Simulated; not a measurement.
Volume per atom (Å³/atom) of solids drawn from the class of sulfides, selenides and tellurides, at two levels: PBE (plane waves, PAW), and PBEsol (PAW).

```tsv
solid	PBE	PBEsol
GeS (Pnma, No. 62)	22.03	19.57
chalcopyrite CuGaSe2	22.64	21.47
GeSe (Pnma, No. 62)	24.62	22.03
GaS (P6₃/mmc, No. 194)	25.36	22.10
SiSe2 (Ibam, No. 72)	36.76	?
HgS (P3₂21, No. 154)	28.08	23.26
```

Estimate the withheld PBEsol value from the other rows.

One way: carry over the typical ratio. The ratios PBEsol / PBE of the other rows, in order: 0.8283, 0.8715, 0.8883, 0.8948, 0.9483; median 0.8883. SiSe2 (Ibam, No. 72): 36.76 × 0.8883 = 32.65 Å³/atom; the run gives 28.61 Å³/atom. The ratios spread from 0.8283 to 0.9483, so such an estimate is rough. SiSe2 (Ibam, No. 72) lies below that spread: it is built of chains held together only by weak forces, and no dispersion correction was used, so the spacing of the chains depends strongly on the functional.

Over all 6 rows PBEsol is the larger in 0.

Database compounds that came out metallic weren't drawn.

Run without spin polarisation: GeS, chalcopyrite CuGaSe2, GeSe, SiSe2, HgS, GaS.

Spin–orbit coupling is left out, also for the solids with elements from indium on (HgS); its size isn't shown.

Caveats: the cell is over a tenth larger than the published one (PBE: HgS, cinnabar, and SiSe2, whose chains are weakly bound to each other, and GaS, whose layers are; PBE without a dispersion correction tends to hold such chains and layers too far apart); the gap of the solid is closed in this run (PBE: chalcopyrite CuGaSe2). The program's density-functional and Hartree–Fock values are scalar-relativistic unless marked +SOC, with PAW data made under PBE.
